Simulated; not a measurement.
Mulliken charges of C3H4F2, SMILES `C/C(F)=C\F` from r2SCAN/def2-TZVPP (PBE0-D4/def2-TZVP geometry).

| atom | x (Å) | y (Å) | z (Å) | charge (e) |
| --- | --- | --- | --- | --- |
| C1 | -0.084 | -0.906 | -0.707 | -0.103 |
| C2 | 0.464 | 0.194 | 0.111 | 0.156 |
| F3 | 1.804 | 0.307 | 0.067 | -0.213 |
| C4 | -0.191 | 1.062 | 0.865 | 0.066 |
| F5 | -1.526 | 1.018 | 0.963 | -0.208 |
| H6 | -1.169 | -0.934 | -0.623 | 0.067 |
| H7 | 0.324 | -1.865 | -0.377 | 0.065 |
| H8 | 0.189 | -0.770 | -1.757 | 0.065 |
| H9 | 0.277 | 1.848 | 1.442 | 0.105 |

**Question.** By hand: the dipole of these point charges (1 e Å = 4.8032 D).

**Answer.** Σ q r = (-0.014, -0.123, -0.096) e Å, of length 0.157 e Å = 0.75 D.

**Question.** How does the dipole of the full density compare? (Estimate.)

**Answer.** Computed: (-0.028, -0.119, -0.091) e Å, 0.73 D; the point charges give 1.03 times that, at 5° from its direction.

Point charges leave out the atoms' own dipoles, such as those of lone pairs, and Mulliken's split depends on the basis, so the close match here is no proof of good charges.

Wall-clock times of runs on this molecule (9 atoms): PBE0-D4/def2-TZVPP single point, 2.6 s; PBE0-D4/def2-TZVP relaxation, 16 s; PBE0-D4/def2-TZVP vibrational analysis, 1.8 min. They ran on 2 threads (processor not recorded). The program was a development build.
